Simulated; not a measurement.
Diatomic SO, multiplicity 3 (the spin of the measured ground state).

```
level                 bond energy D_e (eV)  minus measured
--------------------  --------------------  --------------
SVWN5/def2-TZVPP                     7.227           1.800
PBE/def2-TZVPP                       6.096           0.669
r2SCAN/def2-TZVPP                    5.728           0.301
B97M-V/def2-TZVPP                    5.487           0.060
B3LYP/def2-TZVPP                     5.458           0.032
PBE0/def2-TZVPP                      5.474           0.047
BHLYP/def2-TZVPP                     4.733          -0.693
CAM-B3LYP/def2-TZVPP                 5.452           0.025
wB97X-V/def2-TZVPP                   5.521           0.094
wB97M-V/def2-TZVPP                   5.490           0.063
B2PLYP/def2-TZVPP                    5.436           0.009
CCSD/def2-QZVPP                      4.973          -0.454
CCSD(T)/def2-TZVPP                   5.088          -0.339
CCSD(T)/def2-QZVPP                   5.285          -0.142
```

Measured: 5.427 eV (measured D0 [from 0 K enthalpies of formation in NIST CCCBDB] plus the zero-point energy at CCSD(T)/CBS(aug-cc-pV(T+d)Z, aug-cc-pV(Q+d)Z); spin–orbit terms not removed).

The rows run from 4.733 (BHLYP/def2-TZVPP) to 7.227 eV (SVWN5/def2-TZVPP). From def2-TZVPP to def2-QZVPP CCSD(T) changes by 0.197. The 11 functionals in def2-TZVPP without D3 or D4 span 2.494, from BHLYP to SVWN5.

D_e counts from the fitted minimum to each atom's lowest state at the same level, without counterpoise.

Frozen-core correlation.

The values were computed with Gaussian orbitals.
